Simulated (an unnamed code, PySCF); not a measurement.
For zinc-blende AlN (metastable phase), HSE06 (unnamed code, PAW) gives:

```
Item                      Result
------------------  ------------
lattice constant a       4.365 Å
bulk modulus             212 GPa
cohesive energy     5.65 eV/atom
```

What does MP2 (GTH pseudopotentials with an all-electron, non-relativistic correction, Gaussian basis; PySCF) give for the same quantities?


- lattice constant a: 4.388 Å (increases by 0.5 %)
- bulk modulus: 205 GPa (drops by 3.3 %)
- cohesive energy: 6.24 eV/atom (goes up by 0.59 eV/atom)

Changes are worked out from the printed values. The MP2 values have estimated uncertainties of about 0.02 Å, 6 GPa and 0.12 eV/atom, so the shifts in lattice constant and bulk modulus are barely resolved, while that in cohesive energy is clear.

Unless a cell is named, each level is at its own relaxed cell (HSE06 10.40, MP2 10.56 Å³/atom).

The unnamed code's density-functional and Hartree–Fock values are scalar-relativistic unless marked +SOC, with PAW data made under PBE.
